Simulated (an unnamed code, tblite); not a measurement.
Forces on the cluster C5⁺ at its PBE-D4/def2-SVP geometry. Total charge 1; doublet.

The xTB rows come from tblite. At PBE-D4/def2-TZVP the charge 1 doublet is spin-contaminated (final ⟨S²⟩ up to 0.95, 0.75 for a pure state). Another isomer (doublet) lies 2.71 eV lower at PBE0-D4/def2-TZVP; other spin states weren't run for this one.

GFN1-xTB (tblite), largest force 3.87 eV/Å:

```xyz
5
positions Å, forces eV/Å
C     1.113    0.031   -0.010   -1.108   -1.000    0.036
C    -0.448   -0.642   -0.791    1.011   -0.086    1.096
C    -1.019    1.448    0.787    2.046   -2.867   -1.611
C    -0.295    0.426    0.223   -1.214    1.830    0.842
C     0.650   -1.264   -0.209   -0.734    2.123   -0.364
```

GFN2-xTB (tblite), largest force 4.51 eV/Å:

```
C -0.862 -1.471 0.264
C 1.039 -0.651 1.214
C 2.393 -3.290 -1.939
C -1.895 2.869 1.307
C -0.674 2.543 -0.846
```

PBE-D4/def2-TZVP (unnamed code), largest force 0.39 eV/Å:

```
C 0.109 0.061 0.053
C -0.116 -0.036 -0.060
C 0.204 -0.298 -0.150
C -0.154 0.215 0.121
C -0.042 0.057 0.036
```

Wall time with 5 atoms in the input: PBE-D4/def2-TZVP single point in the unnamed code, 2.2 s on 4 threads, on Arm Neoverse V2. Time covers all that its run computed. The hosts were shared, so the times are rough. The unnamed code was a development build.
